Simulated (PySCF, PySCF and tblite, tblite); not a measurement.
# C3H8O: conformers and averaged spectra, part 2 of 4

PySCF and tblite. Atoms count from 0. Earlier steps stand in the parts before.

## 7. Shieldings, conformer 4: PBE0/pcSseg-1 in chloroform

What the job is given:

```
{"job": {"xc": "PBE0", "basis": "pcSseg-1", "solvent": "chloroform", "kind": "nmr", "pop": false}, "charge": 0, "multiplicity": 1}
C      1.410901     0.174445     0.279938
C      0.301888    -0.582701    -0.439089
C     -1.078491    -0.169569     0.062890
O     -1.312893     1.173894    -0.304764
H      1.261358     1.243697     0.158715
H      1.406688    -0.059571     1.342642
H      2.381761    -0.092301    -0.130029
H      0.419829    -1.657666    -0.290354
H      0.350413    -0.373643    -1.508533
H     -1.843740    -0.823348    -0.382155
H     -1.123642    -0.281078     1.156317
H     -2.172874     1.447156     0.028396
```

Log:

```text
coarse grid: 9304 points
cycle   1  E = -193.9950871899  dE =  2.571e-01  |g| = 6.221e-01  |ddm| = 2.754e+00
cycle   2  E = -193.9438939214  dE =  5.119e-02  |g| = 8.286e-01  |ddm| = 1.027e+00
cycle   3  E = -194.0696315474  dE = -1.257e-01  |g| = 5.329e-02  |ddm| = 6.251e-01
cycle   4  E = -194.0700657545  dE = -4.342e-04  |g| = 2.536e-02  |ddm| = 4.833e-02
cycle   5  E = -194.0702139990  dE = -1.482e-04  |g| = 3.440e-03  |ddm| = 2.024e-02
cycle   6  E = -194.0702165473  dE = -2.548e-06  |g| = 4.644e-04  |ddm| = 2.568e-03
final grid: 87808 points
cycle   7  E = -194.1042859603  dE = -2.368e-05  |g| = 8.963e-03  |ddm| = 1.820e-02
cycle   8  E = -194.1042756133  dE =  1.035e-05  |g| = 1.162e-02  |ddm| = 1.318e-02
cycle   9  E = -194.1043031064  dE = -2.749e-05  |g| = 7.875e-04  |ddm| = 7.450e-03
cycle  10  E = -194.1043032253  dE = -1.189e-07  |g| = 1.233e-04  |ddm| = 6.168e-04
cycle  11  E = -194.1043032284  dE = -3.052e-09  |g| = 2.067e-05  |ddm| = 9.954e-05
cycle  12  E = -194.1043032284  dE = -8.208e-11  |g| = 7.535e-06  |ddm| = 2.013e-05
converged SCF energy = -194.1043032284

GIAO shielding tensors (ppm)
atom      isotropic    diamagn.    paramagn.     s11        s22        s33       span
  0 C      173.923     247.362     -73.439    157.516    176.549    187.705     30.189
  1 C      158.233     246.616     -88.383    149.402    155.771    169.526     20.124
  2 C      118.393     243.186    -124.793     98.722    106.951    149.507     50.786
  3 O      312.913     389.111     -76.198    262.583    296.146    380.011    117.428
  4 H       30.151      29.990       0.161     25.285     29.896     35.273      9.988
  5 H       30.989      29.957       1.032     27.117     28.483     37.367     10.251
  6 H       30.639      28.963       1.676     26.092     28.146     37.679     11.587
  7 H       30.244      30.213       0.031     25.559     28.690     36.484     10.926
  8 H       30.049      30.265      -0.216     26.107     28.499     35.542      9.435
  9 H       27.437      29.249      -1.811     22.498     27.322     32.493      9.995
 10 H       27.895      30.240      -2.345     23.758     27.336     32.590      8.832
 11 H       30.578      30.562       0.015     20.828     26.339     44.566     23.738
```

Wall time 4.7 s (1 thread of Arm Neoverse V2, shared host); peak memory 0.54 GiB.

This run: HOMO -7.66 eV, LUMO 1.62 eV; dipole 1.89 D.

## 8. Shieldings, conformer 5: PBE0/pcSseg-1 in chloroform

What the job is given:

```
{"job": {"xc": "PBE0", "basis": "pcSseg-1", "solvent": "chloroform", "kind": "nmr", "pop": false}, "charge": 0, "multiplicity": 1}
C     -1.565680     0.039546    -0.049150
C     -0.204810    -0.080623     0.622040
C      0.933075     0.032409    -0.386701
O      2.158490    -0.084998     0.305036
H     -1.662284     1.000839    -0.549534
H     -1.698051    -0.746636    -0.789533
H     -2.359672    -0.045515     0.688178
H     -0.117992    -1.041020     1.132160
H     -0.080896     0.704373     1.369353
H      0.839921    -0.763460    -1.140823
H      0.875005     1.002126    -0.903615
H      2.884094    -0.017725    -0.323438
```

Log:

```text
coarse grid: 9304 points
cycle   1  E = -193.9964063526  dE =  2.536e-01  |g| = 6.166e-01  |ddm| = 2.754e+00
cycle   2  E = -193.9517104182  dE =  4.470e-02  |g| = 8.061e-01  |ddm| = 1.051e+00
cycle   3  E = -194.0691619706  dE = -1.175e-01  |g| = 5.526e-02  |ddm| = 6.321e-01
cycle   4  E = -194.0696458236  dE = -4.839e-04  |g| = 2.556e-02  |ddm| = 4.954e-02
cycle   5  E = -194.0697986481  dE = -1.528e-04  |g| = 2.837e-03  |ddm| = 2.047e-02
cycle   6  E = -194.0698003043  dE = -1.656e-06  |g| = 6.477e-04  |ddm| = 2.106e-03
final grid: 87808 points
cycle   7  E = -194.1043163596  dE = -2.363e-05  |g| = 9.024e-03  |ddm| = 1.878e-02
cycle   8  E = -194.1043054497  dE =  1.091e-05  |g| = 1.179e-02  |ddm| = 1.384e-02
cycle   9  E = -194.1043339064  dE = -2.846e-05  |g| = 8.335e-04  |ddm| = 7.816e-03
cycle  10  E = -194.1043340390  dE = -1.326e-07  |g| = 1.283e-04  |ddm| = 6.633e-04
cycle  11  E = -194.1043340423  dE = -3.322e-09  |g| = 2.361e-05  |ddm| = 1.120e-04
cycle  12  E = -194.1043340424  dE = -1.074e-10  |g| = 9.179e-06  |ddm| = 2.204e-05
converged SCF energy = -194.1043340424

GIAO shielding tensors (ppm)
atom      isotropic    diamagn.    paramagn.     s11        s22        s33       span
  0 C      175.928     247.447     -71.519    168.910    169.993    188.881     19.971
  1 C      158.273     246.636     -88.363    142.661    161.098    171.058     28.397
  2 C      116.239     244.290    -128.052     88.219    101.580    158.917     70.698
  3 O      309.387     386.660     -77.272    266.905    277.018    384.238    117.333
  4 H       30.900      29.926       0.975     26.678     28.905     37.118     10.440
  5 H       30.904      29.930       0.975     26.681     28.913     37.119     10.438
  6 H       30.480      28.757       1.724     26.084     27.850     37.507     11.423
  7 H       30.056      30.568      -0.511     25.960     29.249     34.959      9.000
  8 H       30.060      30.570      -0.510     25.964     29.258     34.958      8.994
  9 H       27.743      30.581      -2.838     23.161     28.699     31.370      8.209
 10 H       27.744      30.577      -2.833     23.155     28.703     31.374      8.219
 11 H       30.542      29.974       0.568     20.714     26.460     44.452     23.739
```

Wall time 4.7 s (1 thread of Arm Neoverse V2, shared host); peak memory 0.54 GiB.

This run: HOMO -7.68 eV, LUMO 1.73 eV; dipole 1.86 D.

## 9. Couplings, conformer 1: B3LYP/pcJ-1

What the job is given:

```
{"job": {"xc": "B3LYP", "basis": "pcJ-1", "kind": "j"}, "charge": 0, "multiplicity": 1}
C     -1.523125    -0.111190    -0.290712
C     -0.067696    -0.529527    -0.450175
C      0.885750     0.628740    -0.154094
O      2.239115     0.285579    -0.338226
H     -1.763870     0.698647    -0.975381
H     -2.184038    -0.948560    -0.500481
H     -1.712749     0.231262     0.724444
H      0.110203    -0.878890    -1.469211
H      0.152283    -1.357465     0.230717
H      0.700019     1.454381    -0.845107
H      0.718159     0.992517     0.871193
H      2.447147    -0.466180     0.227819
```

Log:

```text
coarse grid: 9304 points
cycle   1  E = -194.2310895120  dE =  2.253e-01  |g| = 7.059e-01  |ddm| = 2.422e+00
cycle   2  E = -194.1392862548  dE =  9.180e-02  |g| = 1.017e+00  |ddm| = 1.352e+00
cycle   3  E = -194.3253136070  dE = -1.860e-01  |g| = 8.384e-02  |ddm| = 8.727e-01
cycle   4  E = -194.3263222763  dE = -1.009e-03  |g| = 4.407e-02  |ddm| = 8.205e-02
cycle   5  E = -194.3267643836  dE = -4.421e-04  |g| = 4.507e-03  |ddm| = 3.458e-02
cycle   6  E = -194.3267681980  dE = -3.814e-06  |g| = 9.130e-04  |ddm| = 3.598e-03
final grid: 87808 points
cycle   7  E = -194.3695499099  dE = -1.029e-04  |g| = 6.263e-03  |ddm| = 1.502e-02
cycle   8  E = -194.3695439512  dE =  5.959e-06  |g| = 7.925e-03  |ddm| = 9.791e-03
cycle   9  E = -194.3695586486  dE = -1.470e-05  |g| = 8.102e-04  |ddm| = 5.818e-03
cycle  10  E = -194.3695587035  dE = -5.486e-08  |g| = 5.835e-04  |ddm| = 9.533e-04
cycle  11  E = -194.3695587607  dE = -5.719e-08  |g| = 2.852e-05  |ddm| = 3.820e-04
cycle  12  E = -194.3695587608  dE = -1.439e-10  |g| = 1.125e-05  |ddm| = 2.951e-05
converged SCF energy = -194.3695587608

Indirect spin-spin couplings (Hz)
  i      j    bonds     total        FC       PSO       DSO        SD
  0 C    1 C    1     32.990    33.034    -0.212     0.168         -
  0 C    2 C    2      1.844     1.981    -0.151     0.014         -
  0 C    3 O    3     -0.752    -1.000     0.204     0.045         -
  0 C    4 H    1    131.797   129.947     1.248     0.602         -
  0 C    5 H    1    133.376   131.549     1.254     0.573         -
  0 C    6 H    1    130.590   128.718     1.270     0.603         -
  0 C    7 H    2     -3.563    -3.569     0.238    -0.232         -
  0 C    8 H    2     -3.808    -3.823     0.238    -0.223         -
  0 C    9 H    3      1.619     1.613     0.014    -0.009         -
  0 C   10 H    3      1.403     1.395     0.003     0.005         -
  0 C   11 H    4     -0.511    -0.458     0.243    -0.295         -
  1 C    2 C    1     35.149    35.751    -0.821     0.219         -
  1 C    3 O    2      0.384    -0.320     0.690     0.014         -
  1 C    4 H    2     -3.675    -3.732     0.255    -0.199         -
  1 C    5 H    2     -3.167    -3.189     0.236    -0.214         -
  1 C    6 H    2     -4.050    -4.102     0.253    -0.201         -
  1 C    7 H    1    135.722   134.023     0.857     0.843         -
  1 C    8 H    1    130.773   128.890     1.029     0.854         -
  1 C    9 H    2     -1.962    -1.874     0.054    -0.142         -
  1 C   10 H    2      0.693     0.804     0.022    -0.134         -
  1 C   11 H    3      1.055     0.980     0.077    -0.002         -
  2 C    3 O    1     20.244    21.216    -0.879    -0.092         -
  2 C    4 H    3      3.235     3.223    -0.049     0.061         -
  2 C    5 H    3     14.899    14.894     0.413    -0.408         -
  2 C    6 H    3      3.220     3.209    -0.051     0.063         -
  2 C    7 H    2     -5.253    -5.162     0.002    -0.094         -
  2 C    8 H    2     -4.794    -4.692    -0.005    -0.098         -
  2 C    9 H    1    149.314   148.349     0.019     0.946         -
  2 C   10 H    1    142.096   141.030     0.115     0.952         -
  2 C   11 H    2     -2.586    -2.744     0.751    -0.593         -
  3 O    4 H    4      0.179     0.092    -0.059     0.146         -
  3 O    5 H    4     -0.325    -0.361    -0.150     0.185         -
  3 O    6 H    4      0.287     0.217    -0.087     0.157         -
  3 O    7 H    3     -0.563    -0.628     0.032     0.033         -
  3 O    8 H    3     -1.451    -1.278    -0.238     0.065         -
  3 O    9 H    2    -14.727   -14.057    -0.784     0.114         -
  3 O   10 H    2     -2.875    -2.478    -0.598     0.202         -
  3 O   11 H    1    -70.553   -57.405   -12.838    -0.311         -
  4 H    5 H    2    -13.678   -13.760     2.900    -2.818         -
  4 H    6 H    2    -12.883   -12.976     2.810    -2.717         -
  4 H    7 H    3      4.183     4.293     0.460    -0.570         -
  4 H    8 H    3     15.365    15.468     2.819    -2.922         -
  4 H    9 H    4     -0.221    -0.266    -1.210     1.255         -
  4 H   10 H    4     -0.312    -0.225     0.455    -0.542         -
  5 H    6 H    2    -13.660   -13.746     2.895    -2.809         -
  5 H    7 H    3      3.859     3.984     0.452    -0.577         -
  5 H    8 H    3      3.984     4.103     0.413    -0.532         -
  5 H    9 H    4     -0.494    -0.421     1.481    -1.554         -
  5 H   10 H    4     -0.543    -0.471     1.475    -1.547         -
  5 H   11 H    5     -0.211    -0.136     0.964    -1.038         -
  6 H    7 H    3     15.766    15.871     2.827    -2.932         -
  6 H    8 H    3      4.051     4.159     0.460    -0.568         -
  6 H    9 H    4     -0.340    -0.248     0.490    -0.583         -
  6 H   10 H    4     -0.221    -0.273    -1.262     1.314         -
  7 H    8 H    2    -12.004   -12.174     2.365    -2.195         -
  7 H    9 H    3      4.805     4.883     0.310    -0.388         -
  7 H   10 H    3     12.276    12.420     2.743    -2.886         -
  7 H   11 H    4     -0.374    -0.204     0.536    -0.705         -
  8 H    9 H    3     12.719    12.872     2.746    -2.899         -
  8 H   10 H    3      4.753     4.844     0.341    -0.431         -
  9 H   10 H    2    -10.990   -11.028     2.176    -2.137         -
  9 H   11 H    3     16.835    16.941     4.576    -4.683         -
 10 H   11 H    3      1.173     1.378     0.964    -1.168         -
```

Run time: 11 s. Hardware: 1 thread of Arm Neoverse V2, shared host; peak memory 0.75 GiB.

This run: HOMO -7.37 eV, LUMO 1.09 eV; dipole 1.73 D.

## 10. Couplings, conformer 2: B3LYP/pcJ-1

What the job is given:

```
{"job": {"xc": "B3LYP", "basis": "pcJ-1", "kind": "j"}, "charge": 0, "multiplicity": 1}
C     -1.279453     0.568621     0.057582
C     -0.185005    -0.344346     0.597107
C      0.894889    -0.611785    -0.453115
O      1.565090     0.556059    -0.863974
H     -0.843483     1.488370    -0.325481
H     -1.812080     0.080548    -0.755161
H     -1.992403     0.818553     0.839699
H     -0.611667    -1.299252     0.908783
H      0.279070     0.116826     1.474290
H      1.615565    -1.346080    -0.061270
H      0.444836    -1.020801    -1.360559
H      1.925839     0.992601    -0.083928
```

Log:

```text
coarse grid: 9304 points
cycle   1  E = -194.2301900804  dE =  2.288e-01  |g| = 7.103e-01  |ddm| = 2.417e+00
cycle   2  E = -194.1249882970  dE =  1.052e-01  |g| = 1.049e+00  |ddm| = 1.384e+00
cycle   3  E = -194.3260762077  dE = -2.011e-01  |g| = 8.397e-02  |ddm| = 9.189e-01
cycle   4  E = -194.3270905949  dE = -1.014e-03  |g| = 4.360e-02  |ddm| = 8.314e-02
cycle   5  E = -194.3275176372  dE = -4.270e-04  |g| = 6.240e-03  |ddm| = 3.410e-02
cycle   6  E = -194.3275256048  dE = -7.968e-06  |g| = 7.750e-04  |ddm| = 5.149e-03
final grid: 87808 points
cycle   7  E = -194.3698166707  dE = -1.026e-04  |g| = 6.098e-03  |ddm| = 1.624e-02
cycle   8  E = -194.3698111355  dE =  5.535e-06  |g| = 7.703e-03  |ddm| = 9.174e-03
cycle   9  E = -194.3698246315  dE = -1.350e-05  |g| = 7.435e-04  |ddm| = 5.415e-03
cycle  10  E = -194.3698246681  dE = -3.664e-08  |g| = 5.745e-04  |ddm| = 8.859e-04
cycle  11  E = -194.3698247258  dE = -5.769e-08  |g| = 2.803e-05  |ddm| = 3.947e-04
cycle  12  E = -194.3698247259  dE = -1.394e-10  |g| = 9.497e-06  |ddm| = 2.881e-05
converged SCF energy = -194.3698247259

Indirect spin-spin couplings (Hz)
  i      j    bonds     total        FC       PSO       DSO        SD
  0 C    1 C    1     34.636    34.717    -0.253     0.173         -
  0 C    2 C    2     -1.431    -1.313    -0.126     0.008         -
  0 C    3 O    3     -0.217    -0.317     0.095     0.004         -
  0 C    4 H    1    134.470   132.720     1.101     0.649         -
  0 C    5 H    1    131.474   129.607     1.239     0.628         -
  0 C    6 H    1    131.234   129.350     1.292     0.593         -
  0 C    7 H    2     -3.685    -3.658     0.209    -0.236         -
  0 C    8 H    2     -2.241    -2.256     0.225    -0.209         -
  0 C    9 H    3      8.009     8.055     0.423    -0.469         -
  0 C   10 H    3      4.269     4.214     0.039     0.017         -
  1 C    2 C    1     34.568    35.079    -0.730     0.218         -
  1 C    3 O    2      0.266    -0.222     0.474     0.014         -
  1 C    4 H    2     -4.508    -4.556     0.215    -0.166         -
  1 C    5 H    2     -3.464    -3.484     0.208    -0.188         -
  1 C    6 H    2     -3.076    -3.090     0.224    -0.210         -
  1 C    7 H    1    131.717   129.918     0.983     0.816         -
  1 C    8 H    1    130.420   128.537     1.028     0.855         -
  1 C    9 H    2      1.091     1.245    -0.011    -0.144         -
  1 C   10 H    2     -1.884    -1.816     0.074    -0.143         -
  1 C   11 H    3      1.531     1.383     0.130     0.018         -
  2 C    3 O    1     20.316    21.158    -0.748    -0.094         -
  2 C    4 H    3      3.129     3.175    -0.066     0.020         -
  2 C    5 H    3      2.434     2.469    -0.051     0.015         -
  2 C    6 H    3     11.032    11.076     0.383    -0.428         -
  2 C    7 H    2      0.076     0.107     0.048    -0.079         -
  2 C    8 H    2     -5.032    -4.959     0.022    -0.095         -
  2 C    9 H    1    142.371   141.286     0.161     0.924         -
  2 C   10 H    1    149.430   148.460     0.021     0.950         -
  2 C   11 H    2     -2.584    -2.741     0.733    -0.576         -
  3 O    4 H    4     -0.157    -0.209     0.185    -0.133         -
  3 O    6 H    4     -0.395    -0.434    -0.144     0.183         -
  3 O    7 H    3     -3.060    -3.304    -0.049     0.294         -
  3 O    8 H    3     -2.214    -1.960    -0.314     0.060         -
  3 O    9 H    2     -3.083    -2.726    -0.558     0.201         -
  3 O   10 H    2    -15.185   -14.516    -0.776     0.107         -
  3 O   11 H    1    -70.234   -57.094   -12.813    -0.327         -
  4 H    5 H    2    -13.602   -13.712     2.680    -2.571         -
  4 H    6 H    2    -13.320   -13.414     2.824    -2.730         -
  4 H    7 H    3     15.964    16.076     2.803    -2.915         -
  4 H    8 H    3      3.349     3.459     0.512    -0.621         -
  4 H    9 H    4     -0.676    -0.538     1.693    -1.831         -
  4 H   10 H    4     -0.401    -0.282     0.264    -0.383         -
  5 H    6 H    2    -13.277   -13.370     2.878    -2.785         -
  5 H    7 H    3      4.895     5.003     0.362    -0.471         -
  5 H    8 H    3     14.680    14.789     2.792    -2.901         -
  5 H    9 H    4     -0.305    -0.197     1.430    -1.538         -
  5 H   10 H    4     -0.226    -0.271    -1.216     1.261         -
  5 H   11 H    5     -0.152     0.015     1.466    -1.634         -
  6 H    7 H    3      3.131     3.265     0.611    -0.745         -
  6 H    8 H    3      4.111     4.218     0.295    -0.402         -
  6 H    9 H    4      1.693     1.754     1.713    -1.774         -
  6 H   10 H    4     -0.279    -0.206     1.552    -1.625         -
  7 H    8 H    2    -13.949   -14.111     2.432    -2.270         -
  7 H    9 H    3      2.447     2.524     0.102    -0.179         -
  7 H   10 H    3      1.756     1.833     0.468    -0.545         -
  7 H   11 H    4     -1.010    -0.890     1.725    -1.845         -
  8 H    9 H    3      3.498     3.597     0.392    -0.491         -
  8 H   10 H    3     12.843    12.995     2.748    -2.899         -
  9 H   10 H    2    -11.383   -11.409     2.242    -2.216         -
  9 H   11 H    3      0.798     1.011     1.037    -1.250         -
 10 H   11 H    3     16.814    16.919     4.552    -4.656         -
```

Run time: 12 s. Hardware: 1 thread of Arm Neoverse V2, shared host; peak memory 0.75 GiB.

Key values: HOMO -7.42 eV, LUMO 1.01 eV; dipole 1.69 D.

[end of part 2 of 4]
